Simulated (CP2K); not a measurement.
# HF/3-21G run of C3H7Cl (1-chloropropane)

Aim: the vertical singlet–triplet gap of C3H7Cl (1-chloropropane) at HF/3-21G, from 2 runs. 

Program for the calculation: CP2K 2026.2.

2 further runs of the same task are left out: 2 set aside as unsound or not needed.

## Step 1: Starting point

The species is C3H7Cl (11 atoms), meant as a singlet with charge 0. SMILES: `CCCCl`. The shape is that of a PBE0-D4/def2-TZVP optimisation. This is one conformer, not always the lowest.

Bond lengths: C1–C2 1.517 Å, C2–C3 1.511 Å, C3–Cl4 1.790 Å, C1–H5 1.091 Å, C1–H6 1.092 Å, C1–H7 1.094 Å, C2–H8 1.094 Å, C2–H9 1.097 Å, C3–H10 1.089 Å, C3–H11 1.091 Å. Some angles: C1–C2–C3 114.0°, C2–C3–Cl4 112.2°, C1–C2–H8 110.4°, C1–C2–H9 109.9°, C3–C2–H8 109.0°, C3–C2–H9 106.7°, C2–C1–H5 111.0°, C2–C1–H6 111.0°, C2–C1–H7 111.1°, C2–C3–H10 111.6°.

## Step 2: The energy at HF/3-21G

molecule.xyz reads:

```xyz
11

C     -0.811400     1.004000     0.042600
C     -0.136300    -0.246800     0.573600
C      0.973200    -0.768100    -0.310500
Cl     0.367700    -1.319700    -1.901800
H     -1.275800     0.816000    -0.927000
H     -1.588000     1.349300     0.727700
H     -0.090500     1.816700    -0.083200
H     -0.872100    -1.041800     0.726600
H      0.310900    -0.042500     1.554000
H      1.471500    -1.627200     0.136700
H      1.716000     0.003200    -0.518100
```

run.inp reads:

```
&GLOBAL
   PROJECT run
   RUN_TYPE ENERGY
   PRINT_LEVEL MEDIUM
&END GLOBAL
&FORCE_EVAL
   METHOD QUICKSTEP
   &DFT
      BASIS_SET_FILE_NAME ./3_21g.basis
      POTENTIAL_FILE_NAME POTENTIAL
      &QS
         METHOD GAPW
         EPS_DEFAULT 1.0E-10
      &END QS
      &MGRID
         CUTOFF 280
         REL_CUTOFF 50
         NGRIDS 4
      &END MGRID
      &POISSON
         PERIODIC NONE
         POISSON_SOLVER MULTIPOLE
      &END POISSON
      &SCF
         SCF_GUESS ATOMIC
         EPS_SCF 1.0E-07
         MAX_SCF 150
         ADDED_MOS 5
         &DIAGONALIZATION
            ALGORITHM STANDARD
         &END DIAGONALIZATION
         &MIXING
            METHOD DIRECT_P_MIXING
            ALPHA 0.4
         &END MIXING
      &END SCF
      &XC
         &XC_FUNCTIONAL NONE
         &END XC_FUNCTIONAL
         &HF
            FRACTION 1
            &SCREENING
               EPS_SCHWARZ 1.0E-10
            &END SCREENING
            &MEMORY
               MAX_MEMORY 1050
            &END MEMORY
         &END HF
      &END XC
      &PRINT
         &MOMENTS
            PERIODIC F
            REFERENCE COM
            MAX_MOMENT 1
         &END MOMENTS
         &MO ON
            ENERGIES T
            OCCUPATION_NUMBERS T
            NDIGITS 6
            &EACH
               QS_SCF 0
            &END EACH
            ADD_LAST NUMERIC
         &END MO
         &LOWDIN ON
         &END LOWDIN
         &HIRSHFELD OFF
         &END HIRSHFELD
      &END PRINT
   &END DFT
   &SUBSYS
      &CELL
         ABC 10.3 10.4 10.5
         PERIODIC NONE
      &END CELL
      &TOPOLOGY
         COORD_FILE_NAME molecule.xyz
         COORD_FILE_FORMAT XYZ
         &CENTER_COORDINATES
         &END CENTER_COORDINATES
      &END TOPOLOGY
      &KIND C
         BASIS_SET 3-21G
         POTENTIAL ALL
         LEBEDEV_GRID 194
         RADIAL_GRID 100
      &END KIND
      &KIND Cl
         BASIS_SET 3-21G
         POTENTIAL ALL
         LEBEDEV_GRID 194
         RADIAL_GRID 100
      &END KIND
      &KIND H
         BASIS_SET 3-21G
         POTENTIAL ALL
         LEBEDEV_GRID 194
         RADIAL_GRID 100
      &END KIND
   &END SUBSYS
&END FORCE_EVAL
```

The run is started by

```console
$ OMP_NUM_THREADS=1 cp2k.psmp -i run.inp -o run.out
```

Output:

```text
CP2K| version string:                                       CP2K version 2026.2
[...]
 GLOBAL| Method name                                                        CP2K
[...]
 GLOBAL| Run type                                                         ENERGY
[...]
 DFT| Spin restricted Kohn-Sham (RKS) calculation                            RKS
 DFT| Multiplicity                                                             1
[...]
 DFT| Charge                                                                   0
[...]
 QS| Method:                                                                GAPW
[...]
 QS| Density cutoff [a.u.]:                                                140.0
[...]
 QS| Relative density cutoff [a.u.]:                                        25.0
[...]
                             - Atoms:                                         11
[...]
                             - Spherical basis functions:                     54
[...]
 Number of electrons:                                                         42
[...]
     1 P_Mix/Diag. 0.40E+00    0.9     0.44207011      -575.5971600689 -5.76E+02
[...]
    16 DIIS/Diag.  0.23E-07    0.3     0.00000002      -574.3299495188 -7.96E-13
  *** SCF run converged in    16 steps ***
[...]
  Overlap energy of the core charge distribution:               0.00000594732939
  Self energy of the core charge distribution:               -296.05398396594865
  Core Hamiltonian energy:                                   -281.32859525898408
  Hartree energy:                                              94.58436389725138
  Exchange-correlation energy:                                  0.00000000000000
  Hartree-Fock Exchange energy:                               -45.51405870506287
[...]
                     Mulliken Population Analysis
 #  Atom  Element  Kind  Atomic population                           Net charge
       1     C        1          6.583355                             -0.583355
       2     C        1          6.433326                             -0.433326
       3     C        1          6.592856                             -0.592856
       4     Cl       2         17.026255                             -0.026255
       5     H        3          0.769654                              0.230346
       6     H        3          0.790990                              0.209010
       7     H        3          0.800869                              0.199131
       8     H        3          0.766580                              0.233420
       9     H        3          0.773443                              0.226557
      10     H        3          0.728832                              0.271168
      11     H        3          0.733840                              0.266160
 # Total charge                             42.000000                 -0.000000
[...]
  Dipole moment [Debye]
    X=  0.5776716E+00 Y=  0.9455014E+00 Z=  0.2419497E+01  Total=      2.6611355
 ENERGY| Total FORCE_EVAL ( QS ) energy [hartree]           -574.329949518773105
[...]
```

Run time: 6.6 s. Hardware: 1 thread of Arm Neoverse V1, shared host; peak memory 0.56 GiB.

## Step 3: The triplet at the same level

molecule.xyz is that of step 2.

mol.inp reads:

```
&GLOBAL
  PROJECT mol
  RUN_TYPE ENERGY
  PRINT_LEVEL MEDIUM
&END
&FORCE_EVAL
  METHOD QS
  &DFT
    BASIS_SET_FILE_NAME ./3_21g.basis
    POTENTIAL_FILE_NAME POTENTIAL
    CHARGE 0
    MULTIPLICITY 3
    SPIN_POLARIZED T
    &QS
      METHOD GAPW
      EPS_DEFAULT 1.0E-10
    &END
    &MGRID
      CUTOFF 280
      REL_CUTOFF 50
      NGRIDS 4
    &END
    &POISSON
      PERIODIC NONE
      POISSON_SOLVER MULTIPOLE
    &END
    &SCF
      SCF_GUESS ATOMIC
      EPS_SCF 1.0E-06
      MAX_SCF 40
      &OT ON
        MINIMIZER DIIS
        PRECONDITIONER FULL_ALL
      &END
      &OUTER_SCF
        EPS_SCF 1.0E-06
        MAX_SCF 5
      &END
    &END
    &XC
      &XC_FUNCTIONAL NONE
      &END
      &HF
        FRACTION 1
        &SCREENING
          EPS_SCHWARZ 1.0E-10
          SCREEN_ON_INITIAL_P F
        &END
        &INTERACTION_POTENTIAL
          POTENTIAL_TYPE COULOMB
        &END
        &MEMORY
          MAX_MEMORY 1050
        &END
      &END
    &END
    &PRINT
      &MOMENTS
        PERIODIC F
        REFERENCE COM
        MAX_MOMENT 1
      &END
      &MO_CUBES
        NLUMO 1
        NHOMO -1
        WRITE_CUBE F
      &END
      &LOWDIN ON
      &END
      &HIRSHFELD OFF
      &END
    &END
  &END
  &SUBSYS
    &CELL
      ABC [angstrom] 10.3 10.4 10.5
      PERIODIC NONE
    &END
    &TOPOLOGY
      COORD_FILE_NAME molecule.xyz
      COORD_FILE_FORMAT XYZ
      &CENTER_COORDINATES
      &END
    &END
    &KIND C
      BASIS_SET 3-21G
      POTENTIAL ALL
      LEBEDEV_GRID 194
      RADIAL_GRID 100
    &END
    &KIND Cl
      BASIS_SET 3-21G
      POTENTIAL ALL
      LEBEDEV_GRID 194
      RADIAL_GRID 100
    &END
    &KIND H
      BASIS_SET 3-21G
      POTENTIAL ALL
      LEBEDEV_GRID 194
      RADIAL_GRID 100
    &END
  &END
&END
```

The run is started by

```console
$ OMP_NUM_THREADS=1 cp2k.psmp -i mol.inp -o mol.out
```

Output, cut to the lines that bear on the results:

```text
CP2K| version string:                                       CP2K version 2026.2
[...]
 GLOBAL| Method name                                                        CP2K
[...]
 GLOBAL| Run type                                                         ENERGY
[...]
 DFT| Spin unrestricted (spin-polarized) Kohn-Sham calculation               UKS
 DFT| Multiplicity                                                             3
[...]
 DFT| Charge                                                                   0
[...]
 QS| Method:                                                                GAPW
[...]
 QS| Density cutoff [a.u.]:                                                140.0
[...]
 QS| Relative density cutoff [a.u.]:                                        25.0
[...]
                             - Atoms:                                         11
[...]
                             - Spherical basis functions:                     54
[...]
 Number of electrons:                                                         22
[...]
     1 OT DIIS     0.15E+00    1.0     0.18037336      -555.4678141240 -5.55E+02
[...]
    26 OT DIIS     0.15E+00    0.5     0.00000079      -574.0674945402 -8.18E-06
  *** SCF run converged in    26 steps ***
[...]
  Overlap energy of the core charge distribution:               0.00000594732939
  Self energy of the core charge distribution:               -296.05398396594865
  Core Hamiltonian energy:                                   -280.91363320971550
  Hartree energy:                                              94.46192319073167
  Exchange-correlation energy:                                  0.00000000000000
  Hartree-Fock Exchange energy:                               -45.56952970894724
[...]
                     Mulliken Population Analysis
 #  Atom  Element  Kind  Atomic population (alpha,beta) Net charge  Spin moment
       1     C        1         3.300393     3.283444    -0.583836     0.016949
       2     C        1         3.147449     3.257111    -0.404560    -0.109662
       3     C        1         3.834742     2.938898    -0.773640     0.895843
       4     Cl       2         8.950493     7.736106     0.313401     1.214387
[...]
  Dipole moment [Debye]
    X=  0.1099278E+00 Y= -0.1947499E-01 Z=  0.9255445E-01  Total=      0.1450163
[...]
 HOMO - LUMO gap [eV] :   10.472652
 ENERGY| Total FORCE_EVAL ( QS ) energy [hartree]           -574.067494540162670
[...]
```

Run time: 56 s. Hardware: 1 thread of Arm Neoverse V1, shared host; peak memory 0.59 GiB.

## Step 4: What came out

At HF/3-21G:

```
                                        quantity          value
                           singlet: total energy  -574.32995 Eh
                          singlet: dipole moment         2.66 D
                            singlet: HOMO energy      -11.65 eV
                            singlet: LUMO energy        5.74 eV
                          singlet: HOMO–LUMO gap       17.39 eV
                           triplet: total energy  -574.06749 Eh
                          triplet: dipole moment         0.15 D
     triplet: HOMO energy (highest over α and β)       -4.46 eV
      triplet: LUMO energy (lowest over α and β)       -1.35 eV
                                   triplet: ⟨S²⟩          2.009
vertical energy of the triplet above the singlet       7.142 eV
```

What this shows: At this shape the triplet lies 7.14 eV (165 kcal/mol) above the singlet.
